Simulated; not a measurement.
# CH2BN− (SMILES [BH2-]C#N) at 6 levels

Wanted: a comparison of 6 runs (U-r2SCAN/STO-3G, U-revPBE/STO-3G, UB3LYP/STO-3G, UBCCD(T)/STO-3G, UCCSDT(Q)/STO-3G, UCCSD(T)/STO-3G) of CH2BN−. 

Program for the calculation: unnamed code.

2 further runs of the same task are left out: 1 that didn't finish, 1 set aside as unsound or not needed.

## Step 1: The molecule

CH2BN− has 5 atoms, charge -1, and is taken as a doublet. SMILES: `[BH2-]C#N`. The C2–B1 distance was set to 2.928 Å, away from the relaxed value. At this shape a bond of the SMILES string is far longer than usual.

Bond lengths: C2–N3 1.188 Å, B1–H4 1.209 Å, B1–H5 1.209 Å. Angles: H4–B1–H5 118.3°.

## Step 2: The energy at U-r2SCAN/STO-3G (run 1)

The input, molecule.yaml:

```yaml
crystal:
  periodic: [false, false, false]
  atoms:
    - {symbol: B, position_ang: [-1.698656, 0.713531, -0.874053]}
    - {symbol: C, position_ang: [0.740110, -0.310900, 0.381160]}
    - {symbol: N, position_ang: [1.729380, -0.727540, 0.890010]}
    - {symbol: H, position_ang: [-2.108776, 0.240491, -1.908563]}
    - {symbol: H, position_ang: [-2.320236, 1.621081, -0.371393]}
basis:
  gaussian:
    orbitals: STO-3G
total_charge: -1
magnetization:
  spin_polarized: true
  initial_magnetization: 1
hamiltonian:
  xc: r2scan
accuracy: high
```

Run with:

```
$ dft run molecule.yaml --threads 1 --pin off --max-ram 2610MiB --events-out events.jsonl --progress --plain --runs-dir runs
```

Log:

```text
Warning: RAYON_NUM_THREADS=1 ignored (pool sized by the plan → 1); use --threads N
Functional definition: r2SCAN
  name "r2SCAN"
  parameter k0 = 0.174
  parameter k1 = 0.065
  parameter a1 = 4.9479
  exchange = r2scan_x(k0 = k0, k1 = k1, a1 = a1)
  correlation = r2scan_c
272 factors; integrals over basis functions are off by at most 1.3e-8 eV
mean field evaluation 1: about -3184.2644 eV, gradient 4.9e0 eV
mean field evaluation 2: about -3179.5017 eV, gradient 1.9e1 eV
mean field evaluation 4: about -3180.0935 eV, gradient 1.8e1 eV
mean field evaluation 8: about -3184.2430 eV, gradient 2.8e0 eV
mean field evaluation 16: about -3184.4809 eV, gradient 2.7e-2 eV
mean field evaluation 32: about -3183.1149 eV, gradient 7.1e0 eV
mean field -3184.48125430 eV, -117.0275275768 hartree, gradient 6.2e-8 eV, S^2 0.796433; 5 other end points of the search recorded, 0 dependent functions left out
reference -3184.48125502 eV, -117.0275276031 hartree; 11, 10 occupied and 6, 7 virtual orbitals, 272 factors
Total energy: -3184.48125502 eV, -117.0275276031 hartree
```

It took 9 s on 1 thread of Arm Neoverse V1, shared host; peak memory 0.2 GiB.

## Step 3: The energy at U-revPBE/STO-3G (run 2)

The input, run.yaml:

```yaml
crystal:
  periodic: [false, false, false]
  atoms:
    - symbol: B
      position_ang: [-1.698656, 0.713531, -0.874053]
    - symbol: C
      position_ang: [0.740110, -0.310900, 0.381160]
    - symbol: "N"
      position_ang: [1.729380, -0.727540, 0.890010]
    - symbol: H
      position_ang: [-2.108776, 0.240491, -1.908563]
    - symbol: H
      position_ang: [-2.320236, 1.621081, -0.371393]
basis:
  gaussian:
    orbitals: STO-3G
total_charge: -1
magnetization:
  spin_polarized: true
  initial_magnetization: 1
hamiltonian:
  xc: {name: revPBE}
accuracy: high
```

Run with:

```
$ dft run run.yaml --threads 1 --pin off --max-ram 2610MiB --events-out events.jsonl --progress --plain --runs-dir runs
```

Log:

```text
Warning: RAYON_NUM_THREADS=1 ignored (pool sized by the plan → 1); use --threads N
Functional definition: revPBE
  name "revPBE"
  parameter kappa = 1.245
  parameter beta = 0.06672455060314922
  exchange = pbe_x(kappa = kappa, mu = beta*pi^2/3)
  correlation = pbe_c(beta = beta)
272 factors; integrals over basis functions are off by at most 1.3e-8 eV
mean field evaluation 1: about -3185.4849 eV, gradient 5.3e0 eV
mean field evaluation 2: about -3181.0530 eV, gradient 2.0e1 eV
mean field evaluation 4: about -3181.0703 eV, gradient 1.9e1 eV
mean field evaluation 8: about -3185.4079 eV, gradient 2.8e0 eV
mean field evaluation 16: about -3185.7298 eV, gradient 2.4e-3 eV
mean field evaluation 32: about -3185.5163 eV, gradient 2.1e0 eV
mean field -3185.72975135 eV, -117.0734089970 hartree, gradient 4.3e-8 eV, S^2 0.777027; 6 other end points of the search recorded, 0 dependent functions left out
reference -3185.72975347 eV, -117.0734090747 hartree; 11, 10 occupied and 6, 7 virtual orbitals, 272 factors
Total energy: -3185.72975347 eV, -117.0734090747 hartree
```

It took 3.3 s on 1 thread of Arm Neoverse V1, shared host; peak memory 0.12 GiB.

Runs 3 to 5 aren't shown in full; the table further down has their settings and results.

## Step 4: The energy at UCCSD(T)/STO-3G (run 6)

The input, molecule.yaml:

```yaml
crystal:
  periodic: [false, false, false]
  atoms:
    - symbol: B
      position_ang: [-1.698656, 0.713531, -0.874053]
    - symbol: C
      position_ang: [0.740110, -0.310900, 0.381160]
    - symbol: "N"
      position_ang: [1.729380, -0.727540, 0.890010]
    - symbol: H
      position_ang: [-2.108776, 0.240491, -1.908563]
    - symbol: H
      position_ang: [-2.320236, 1.621081, -0.371393]
basis:
  gaussian: {orbitals: STO-3G}
total_charge: -1
magnetization: {spin_polarized: true, initial_magnetization: 1}
correlation: {method: ccsd_t, frozen_orbitals: {B: 1, C: 1, H: 0, "N": 1}}
accuracy: high
scf: {omitted_lower_state_checks: [cluster_reference, increment]}
```

Run with:

```
$ dft run molecule.yaml --threads 1 --pin off --max-ram 2610MiB --events-out events.jsonl --progress --plain --runs-dir runs
```

Log:

```text
Warning: RAYON_NUM_THREADS=1 ignored (pool sized by the plan → 1); use --threads N
[... 13 lines left out ...]
3 core orbitals not correlated: weight in the atoms' cores, before any rotation towards them, 1.000 or more for the frozen orbitals, at most 0.000 for the correlated occupied ones
[... 39 lines left out ...]
Total energy: -3171.00393721 eV, -116.5322453087 hartree
Checks for a lower state left out: cluster_reference, increment
```

Wall time 0.36 s (1 thread of Arm Neoverse V1, shared host).

## Step 5: All runs side by side

```
run             level  frozen core orbitals  energy (Eh)   ⟨S²⟩  wall time
  1   U-r2SCAN/STO-3G                     –  -117.027528  0.796        9 s
  2   U-revPBE/STO-3G                     –  -117.073409  0.777      3.3 s
  3     UB3LYP/STO-3G                     –  -117.087848  0.755      3.6 s
  4   UBCCD(T)/STO-3G                     3  -116.532230  0.772     0.46 s
  5  UCCSDT(Q)/STO-3G                     3  -116.534204  0.772        2 s
  6   UCCSD(T)/STO-3G                     3  -116.532245  0.772     0.36 s
```

## Step 6: Outcome

| quantity | value |
| --- | --- |
| run 6: total energy | -116.53225 Eh |
| run 6: correlation energy (3 core orbitals frozen) | -185.2 mEh |
| run 6: (T) correction | -3.16 mEh |
| run 6: ⟨S²⟩ of the reference determinant | 0.772 |
| run 6: T1 diagnostic | 0.019 |

Totals of different functionals can't be ranked against each other. In runs 1, 2, 3, 4, 5, 6 the basis is minimal, so the values are rough. All runs together took 19 s, the longest 9 s.
